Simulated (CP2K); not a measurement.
# A workflow on C4H4S (SMILES CC1=C=CS1), part 3 of 4

CP2K 2026.2. The steps go on from the part before.

## Step 5: Energy and gradient at DFTB2 (run 4)

The input, job.inp:

```
&GLOBAL
  PROJECT_NAME job
  RUN_TYPE ENERGY_FORCE
  PRINT_LEVEL MEDIUM
&END GLOBAL
&FORCE_EVAL
  METHOD QS
  &DFT
    &QS
      METHOD DFTB
      EPS_DEFAULT 1.0E-10
      &DFTB
        SELF_CONSISTENT T
        &PARAMETER
          PARAM_FILE_PATH DFTB/scc
          PARAM_FILE_NAME scc_parameter
          UFF_FORCE_FIELD uff_table
        &END PARAMETER
      &END DFTB
    &END QS
    &POISSON
      PERIODIC NONE
      POISSON_SOLVER ANALYTIC
    &END POISSON
    &SCF
      SCF_GUESS ATOMIC
      EPS_SCF 1.0E-06
      MAX_SCF 100
      &DIAGONALIZATION
        ALGORITHM STANDARD
      &END DIAGONALIZATION
      &MIXING
        METHOD BROYDEN_MIXING
        ALPHA 0.2
        NBUFFER 8
      &END MIXING
    &END SCF
    &PRINT
      &MOMENTS
        PERIODIC F
        REFERENCE COM
        MAX_MOMENT 1
      &END MOMENTS
      &MO ON
        ENERGIES T
        OCCUPATION_NUMBERS T
        NDIGITS 6
        &EACH
          QS_SCF 0
        &END EACH
        ADD_LAST NUMERIC
      &END MO
      &HIRSHFELD OFF
      &END HIRSHFELD
    &END PRINT
  &END DFT
  &SUBSYS
    &CELL
      ABC 12.1 12.5 15.3
      PERIODIC NONE
    &END CELL
    &COORD
      UNIT bohr
      C     11.1974285    10.8813624    11.0601513
      C     11.0461824    12.3335583    13.4359187
      C     10.6004319    11.8023355    15.9695709
      C     11.1289505    13.8874612    17.5826657
      S     13.4632574    14.1628718    15.0186985
      H      9.4031581     9.8886326    10.7324935
      H     12.7206045     9.4581832    11.0926697
      H     11.5393102    12.1345399     9.4404141
      H     11.9402175    13.5301140    19.4718665
    &END COORD
    &TOPOLOGY
      &CENTER_COORDINATES
      &END CENTER_COORDINATES
    &END TOPOLOGY
  &END SUBSYS
  &PRINT
    &FORCES ON
    &END FORCES
  &END PRINT
&END FORCE_EVAL
```

On the command line:

```sh
OMP_NUM_THREADS=1 cp2k.psmp -i job.inp -o job.out
```

Output:

```text
CP2K| version string:                                       CP2K version 2026.2
 CP2K| Input file name                                                   job.inp

 GLOBAL| Basis set file name                                           BASIS_SET
 GLOBAL| Potential file name                                           POTENTIAL
 GLOBAL| Coordinate file name                                      __STD_INPUT__
 GLOBAL| Method name                                                        CP2K
 GLOBAL| Project name                                                        job
 GLOBAL| Run type                                                   ENERGY_FORCE
 GLOBAL| FFT library                                                       FFTW3
 GLOBAL| Diagonalization library                                       ScaLAPACK
 GLOBAL| Global print level                                               MEDIUM
 GLOBAL| Total number of message passing processes                             1
 GLOBAL| Number of threads for this process                                    1
 GLOBAL| CPU model name                                 Intel(R) Xeon(R) 6975P-C

 CELL| Volume [angstrom^3]:                                          2314.125000
 CELL| Vector a [angstrom]:      12.100     0.000     0.000   |a| =    12.100000
 CELL| Vector b [angstrom]:       0.000    12.500     0.000   |b| =    12.500000
 CELL| Vector c [angstrom]:       0.000     0.000    15.300   |c| =    15.300000
 CELL| Angle (b,c), alpha [degree]:                                    90.000000
 CELL| Angle (a,c), beta  [degree]:                                    90.000000
 CELL| Angle (a,b), gamma [degree]:                                    90.000000
 CELL| Numerically orthorhombic:                                             YES
 CELL| Periodicity                                                          NONE

 GENERATE|  Preliminary Number of Bonds generated:                             0
 GENERATE|  Achieved consistency in connectivity generation.

 ATOMIC KIND INFORMATION

  1. Atomic kind: C                                     Number of atoms:       4

     AE Potential information for                                         Carbon
       Gaussian exponent of the core charge distribution:               3.373250
       Electronic configuration (s p d ...):                       4   2   0   0

  2. Atomic kind: S                                     Number of atoms:       1

     AE Potential information for                                         Sulfur
       Gaussian exponent of the core charge distribution:               1.922338
       Electronic configuration (s p d ...):                       6  10   0   0

  3. Atomic kind: H                                     Number of atoms:       4

     AE Potential information for                                       Hydrogen
       Gaussian exponent of the core charge distribution:              12.500000
       Electronic configuration (s p d ...):                       1   0   0   0

 MOLECULE KIND INFORMATION

 All atoms are their own molecule, skipping detailed information

 TOTAL NUMBERS AND MAXIMUM NUMBERS

  Total number of            - Atomic kinds:                                   3
                             - Atoms:                                          9
                             - Shell sets:                                     0
                             - Shells:                                        15
                             - Primitive Cartesian functions:                  0
                             - Cartesian basis functions:                     30
                             - Spherical basis functions:                     29

  Maximum angular momentum of the orbital basis functions:                     2

  LRI_AUX Basis:
  Total number of            - Shell sets:                                     0
                             - Shells:                                        15
                             - Primitive Cartesian functions:                  0
                             - Cartesian basis functions:                     30
                             - Spherical basis functions:                     29
                               Maximum angular momentum                        2

  RI_HXC Basis:
  Total number of            - Shell sets:                                     0
                             - Shells:                                        15
                             - Primitive Cartesian functions:                  0
                             - Cartesian basis functions:                     30
                             - Spherical basis functions:                     29
                               Maximum angular momentum                        2

  AUX_FIT ADMM-Basis:
  Total number of            - Shell sets:                                     0
                             - Shells:                                        15
                             - Primitive Cartesian functions:                  0
                             - Cartesian basis functions:                     30
                             - Spherical basis functions:                     29
                               Maximum angular momentum                        2

  Nuclear Basis:
  Total number of            - Quantum atomic kinds:                           0
                             - Quantum atoms:                                  0
                             - Shell sets:                                     0
                             - Shells:                                        15
                             - Primitive Cartesian functions:                  0
                             - Cartesian basis functions:                     30
                             - Spherical basis functions:                     29
                               Maximum angular momentum                        2

 MODULE QUICKSTEP: ATOMIC COORDINATES IN ANGSTROM

   Atom Kind Element         X             Y             Z       Z(eff)     Mass
      1    1 C     6      5.925231      5.758307      5.852920   4.0000  12.0107
      2    1 C     6      5.845195      6.526776      7.110122   4.0000  12.0107
      3    1 C     6      5.609314      6.245665      8.450873   4.0000  12.0107
[... 5 lines of this table left out ...]
      9    3 H     1      6.318298      7.159966     10.304208   1.0000   1.0079

 SCF PARAMETERS         Density guess:                                    ATOMIC
                        --------------------------------------------------------
                        max_scf:                                             100
                        max_scf_history:                                       0
                        max_diis:                                              4
                        --------------------------------------------------------
                        eps_scf:                                        1.00E-06
                        eps_scf_history:                                0.00E+00
                        eps_diis:                                       1.00E-01
                        eps_eigval:                                     1.00E-05
                        --------------------------------------------------------
                        level_shift [a.u.]:                             0.000000
                        --------------------------------------------------------
                        Mixing method:                            BROYDEN_MIXING
                                                charge density mixing in g-space
                        --------------------------------------------------------
                        No outer SCF

 PW_GRID| Information for grid number                                          1
 PW_GRID| Cutoff [a.u.]                                                      1.0
 PW_GRID| spherical cutoff:                                                   NO
 PW_GRID|   Bounds   1             -6       5                Points:          12
 PW_GRID|   Bounds   2             -6       5                Points:          12
 PW_GRID|   Bounds   3             -7       7                Points:          15
 PW_GRID| Volume element (a.u.^3)   7.230         Volume (a.u.^3)     15616.4898
 PW_GRID| Grid span                                                    FULLSPACE

 POISSON| Solver                                                        ANALYTIC
 POISSON| Periodicity                                                       NONE

 Extrapolation method: initial_guess

 Number of electrons:                                                         26
 Number of occupied orbitals:                                                 13
 Number of molecular orbitals:                                                13

 Number of orbital functions:                                                 29
 Number of independent orbital functions:                                     29

 SCF WAVEFUNCTION OPTIMIZATION

  Step     Update method      Time    Convergence         Total energy    Change
  ------------------------------------------------------------------------------
     1 NoMix/Diag. 0.20E+00    0.0     1.13630023        -8.6382184799 -8.64E+00
     2 NoMix/Diag. 0.20E+00    0.0     0.23624962       -10.6404461122 -2.00E+00
     3 NoMix/Diag. 0.20E+00    0.0     0.46817435       -10.6121925292  2.83E-02
     4 NoMix/Diag. 0.20E+00    0.0     0.82643826       -10.4355519981  1.77E-01
     5 NoMix/Diag. 0.20E+00    0.0     1.67636225        -9.5475802282  8.88E-01
     6 NoMix/Diag. 0.20E+00    0.0     1.83322900        -7.9445236621  1.60E+00
     7 NoMix/Diag. 0.20E+00    0.0     3.20891422         2.9421966913  1.09E+01
     8 NoMix/Diag. 0.20E+00    0.0     3.19206220         2.2434916417 -6.99E-01
     9 NoMix/Diag. 0.20E+00    0.0     3.16220075         8.7918570089  6.55E+00
    10 NoMix/Diag. 0.20E+00    0.0     3.16211622         0.5959250112 -8.20E+00
    11 NoMix/Diag. 0.20E+00    0.0     3.15216615        10.3047868964  9.71E+00
    12 NoMix/Diag. 0.20E+00    0.0     3.15219629         0.6533533303 -9.65E+00
    13 NoMix/Diag. 0.20E+00    0.0     3.14826870        10.7312513457  1.01E+01
    14 NoMix/Diag. 0.20E+00    0.0     3.14827586         0.7022799942 -1.00E+01
    15 NoMix/Diag. 0.20E+00    0.0     3.14774458        10.7820580916  1.01E+01
    16 NoMix/Diag. 0.20E+00    0.0     3.14774533         0.7070917466 -1.01E+01
    17 NoMix/Diag. 0.20E+00    0.0     3.14768720        10.7872990716  1.01E+01
    18 NoMix/Diag. 0.20E+00    0.0     3.14768727         0.7074383487 -1.01E+01
    19 NoMix/Diag. 0.20E+00    0.0     3.14768087        10.7878429079  1.01E+01
    20 NoMix/Diag. 0.20E+00    0.0     3.14768087         0.7074524328 -1.01E+01
    21 NoMix/Diag. 0.20E+00    0.0     3.14768014        10.7879012114  1.01E+01
    22 NoMix/Diag. 0.20E+00    0.0     3.14768014         0.7074507167 -1.01E+01
    23 NoMix/Diag. 0.20E+00    0.0     3.14768005        10.7879077727  1.01E+01
    24 NoMix/Diag. 0.20E+00    0.0     3.14768005         0.7074500512 -1.01E+01
    25 NoMix/Diag. 0.20E+00    0.0     3.14768004        10.7879085594  1.01E+01
    26 NoMix/Diag. 0.20E+00    0.0     3.14768004         0.7074499041 -1.01E+01
    27 NoMix/Diag. 0.20E+00    0.0     3.14768004        10.7879086609  1.01E+01
    28 NoMix/Diag. 0.20E+00    0.0     3.14768004         0.7074498760 -1.01E+01
    29 NoMix/Diag. 0.20E+00    0.0     3.14768004        10.7879086750  1.01E+01
    30 NoMix/Diag. 0.20E+00    0.0     3.14768004         0.7074498710 -1.01E+01
    31 NoMix/Diag. 0.20E+00    0.0     3.14768004        10.7879086771  1.01E+01
    32 NoMix/Diag. 0.20E+00    0.0     3.14768004         0.7074498701 -1.01E+01
    33 NoMix/Diag. 0.20E+00    0.0     3.14768004        10.7879086774  1.01E+01
    34 NoMix/Diag. 0.20E+00    0.0     3.14768004         0.7074498699 -1.01E+01
    35 NoMix/Diag. 0.20E+00    0.0     3.14768004        10.7879086775  1.01E+01
    36 NoMix/Diag. 0.20E+00    0.0     3.14768004         0.7074498699 -1.01E+01
    37 NoMix/Diag. 0.20E+00    0.0     3.14768004        10.7879086775  1.01E+01
    38 NoMix/Diag. 0.20E+00    0.0     3.14768004         0.7074498699 -1.01E+01
    39 NoMix/Diag. 0.20E+00    0.0     3.14768004        10.7879086775  1.01E+01
    40 NoMix/Diag. 0.20E+00    0.0     3.14768004         0.7074498699 -1.01E+01
    41 NoMix/Diag. 0.20E+00    0.0     3.14768004        10.7879086775  1.01E+01
    42 NoMix/Diag. 0.20E+00    0.0     3.14768004         0.7074498699 -1.01E+01
    43 NoMix/Diag. 0.20E+00    0.0     3.14768004        10.7879086775  1.01E+01
    44 NoMix/Diag. 0.20E+00    0.0     3.14768004         0.7074498699 -1.01E+01
    45 NoMix/Diag. 0.20E+00    0.0     3.14768004        10.7879086775  1.01E+01
    46 NoMix/Diag. 0.20E+00    0.0     3.14768004         0.7074498699 -1.01E+01
    47 NoMix/Diag. 0.20E+00    0.0     3.14768004        10.7879086775  1.01E+01
    48 NoMix/Diag. 0.20E+00    0.0     3.14768004         0.7074498699 -1.01E+01
    49 NoMix/Diag. 0.20E+00    0.0     3.14768004        10.7879086775  1.01E+01
    50 NoMix/Diag. 0.20E+00    0.0     3.14768004         0.7074498699 -1.01E+01
    51 NoMix/Diag. 0.20E+00    0.0     3.14768004        10.7879086775  1.01E+01
    52 NoMix/Diag. 0.20E+00    0.0     3.14768004         0.7074498699 -1.01E+01
    53 NoMix/Diag. 0.20E+00    0.0     3.14768004        10.7879086775  1.01E+01
    54 NoMix/Diag. 0.20E+00    0.0     3.14768004         0.7074498699 -1.01E+01
    55 NoMix/Diag. 0.20E+00    0.0     3.14768004        10.7879086775  1.01E+01
    56 NoMix/Diag. 0.20E+00    0.0     3.14768004         0.7074498699 -1.01E+01
    57 NoMix/Diag. 0.20E+00    0.0     3.14768004        10.7879086775  1.01E+01
    58 NoMix/Diag. 0.20E+00    0.0     3.14768004         0.7074498699 -1.01E+01
    59 NoMix/Diag. 0.20E+00    0.0     3.14768004        10.7879086775  1.01E+01
    60 NoMix/Diag. 0.20E+00    0.0     3.14768004         0.7074498699 -1.01E+01
    61 NoMix/Diag. 0.20E+00    0.0     3.14768004        10.7879086775  1.01E+01
    62 NoMix/Diag. 0.20E+00    0.0     3.14768004         0.7074498699 -1.01E+01
    63 NoMix/Diag. 0.20E+00    0.0     3.14768004        10.7879086775  1.01E+01
    64 NoMix/Diag. 0.20E+00    0.0     3.14768004         0.7074498699 -1.01E+01
    65 NoMix/Diag. 0.20E+00    0.0     3.14768004        10.7879086775  1.01E+01
    66 NoMix/Diag. 0.20E+00    0.0     3.14768004         0.7074498699 -1.01E+01
    67 NoMix/Diag. 0.20E+00    0.0     3.14768004        10.7879086775  1.01E+01
    68 NoMix/Diag. 0.20E+00    0.0     3.14768004         0.7074498699 -1.01E+01
    69 NoMix/Diag. 0.20E+00    0.0     3.14768004        10.7879086775  1.01E+01
    70 NoMix/Diag. 0.20E+00    0.0     3.14768004         0.7074498699 -1.01E+01
    71 NoMix/Diag. 0.20E+00    0.0     3.14768004        10.7879086775  1.01E+01
    72 NoMix/Diag. 0.20E+00    0.0     3.14768004         0.7074498699 -1.01E+01
    73 NoMix/Diag. 0.20E+00    0.0     3.14768004        10.7879086775  1.01E+01
    74 NoMix/Diag. 0.20E+00    0.0     3.14768004         0.7074498699 -1.01E+01
    75 NoMix/Diag. 0.20E+00    0.0     3.14768004        10.7879086775  1.01E+01
    76 NoMix/Diag. 0.20E+00    0.0     3.14768004         0.7074498699 -1.01E+01
    77 NoMix/Diag. 0.20E+00    0.0     3.14768004        10.7879086775  1.01E+01
    78 NoMix/Diag. 0.20E+00    0.0     3.14768004         0.7074498699 -1.01E+01
    79 NoMix/Diag. 0.20E+00    0.0     3.14768004        10.7879086775  1.01E+01
    80 NoMix/Diag. 0.20E+00    0.0     3.14768004         0.7074498699 -1.01E+01
    81 NoMix/Diag. 0.20E+00    0.0     3.14768004        10.7879086775  1.01E+01
    82 NoMix/Diag. 0.20E+00    0.0     3.14768004         0.7074498699 -1.01E+01
    83 NoMix/Diag. 0.20E+00    0.0     3.14768004        10.7879086775  1.01E+01
    84 NoMix/Diag. 0.20E+00    0.0     3.14768004         0.7074498699 -1.01E+01
    85 NoMix/Diag. 0.20E+00    0.0     3.14768004        10.7879086775  1.01E+01
    86 NoMix/Diag. 0.20E+00    0.0     3.14768004         0.7074498699 -1.01E+01
    87 NoMix/Diag. 0.20E+00    0.0     3.14768004        10.7879086775  1.01E+01
    88 NoMix/Diag. 0.20E+00    0.0     3.14768004         0.7074498699 -1.01E+01
    89 NoMix/Diag. 0.20E+00    0.0     3.14768004        10.7879086775  1.01E+01
    90 NoMix/Diag. 0.20E+00    0.0     3.14768004         0.7074498699 -1.01E+01
    91 NoMix/Diag. 0.20E+00    0.0     3.14768004        10.7879086775  1.01E+01
    92 NoMix/Diag. 0.20E+00    0.0     3.14768004         0.7074498699 -1.01E+01
    93 NoMix/Diag. 0.20E+00    0.0     3.14768004        10.7879086775  1.01E+01
    94 NoMix/Diag. 0.20E+00    0.0     3.14768004         0.7074498699 -1.01E+01
    95 NoMix/Diag. 0.20E+00    0.0     3.14768004        10.7879086775  1.01E+01
    96 NoMix/Diag. 0.20E+00    0.0     3.14768004         0.7074498699 -1.01E+01
    97 NoMix/Diag. 0.20E+00    0.0     3.14768004        10.7879086775  1.01E+01
    98 NoMix/Diag. 0.20E+00    0.0     3.14768004         0.7074498699 -1.01E+01
    99 NoMix/Diag. 0.20E+00    0.0     3.14768004        10.7879086775  1.01E+01
   100 NoMix/Diag. 0.20E+00    0.0     3.14768004         0.7074498699 -1.01E+01

  Leaving inner SCF loop after reaching   100 steps.

  Core Hamiltonian energy:                                     -6.48344470607984
  Repulsive potential energy:                                   0.20228128008190
  Electronic energy:                                            6.98861329588454
  Dispersion energy:                                            0.00000000000000

  Total energy:                                                 0.70744986988659

 *******************************************************************************
 *   ___                                                                       *
 *  /   \                                                                      *
 * [ABORT]                                                                     *
 *  \___/     SCF run NOT converged. To continue the calculation regardless,   *
 *    |             please set the keyword IGNORE_CONVERGENCE_FAILURE.         *
 *  O/|                                                                        *
 * /| |                                                                        *
 * / \                                                            qs_scf.F:702 *
 *******************************************************************************

 ===== Routine Calling Stack =====

            4 scf_env_do_scf
            3 qs_energies
            2 qs_forces
            1 CP2K
```

It took 0.88 s on 1 thread of Intel Xeon 6975P-C (Granite Rapids), shared host; peak memory 0.18 GiB.

The run stopped without converging.

(Part 3 of 4 ends here.)
